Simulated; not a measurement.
C4H5F (`FC1C=CC1`), relaxed with RKS PBE0-D4/def2-TZVP in the Gaussian-basis code of the program from a PBE-D4/def2-SVP geometry. The force threshold is 0.005 eV/Å; the program also tests the step.

Total charge 0; spin multiplicity 1.

Start:

```xyz
10

F    -0.318   -1.187    1.708
C    -0.573   -0.560    0.500
C     0.341   -0.891   -0.661
C     0.691    0.404   -0.841
C    -0.065    0.915    0.372
H    -1.659   -0.677    0.279
H     0.566   -1.831   -1.188
H     1.276    0.927   -1.615
H     0.574    1.198    1.234
H    -0.833    1.703    0.214
```

| step | energy (eV) | largest force (eV/Å) | largest move (Å) |
| --- | --- | --- | --- |
| 1 | -6939.7578 | 0.634 | 0.000 |
| 2 | -6939.8027 | 0.153 | 0.023 |
| 3 | -6939.8066 | 0.087 | 0.018 |
| 4 | -6939.8069 | 0.027 | 0.006 |
| 5 | -6939.8070 | 0.025 | 0.002 |
| 6 | -6939.8070 | 0.017 | 0.003 |
| 7 | -6939.8070 | 0.008 | 0.003 |
| 8 | -6939.8070 | 0.003 | 0.001 |

End:

```xyz
10

F    -0.302   -1.177    1.689
C    -0.573   -0.553    0.490
C     0.334   -0.878   -0.661
C     0.691    0.397   -0.831
C    -0.066    0.908    0.371
H    -1.642   -0.678    0.293
H     0.547   -1.801   -1.184
H     1.278    0.908   -1.585
H     0.558    1.195    1.219
H    -0.825    1.677    0.201
```

Hardware: 2 threads of a server CPU on a shared host. Wall time 47 s, peak host memory 0.44 GiB.
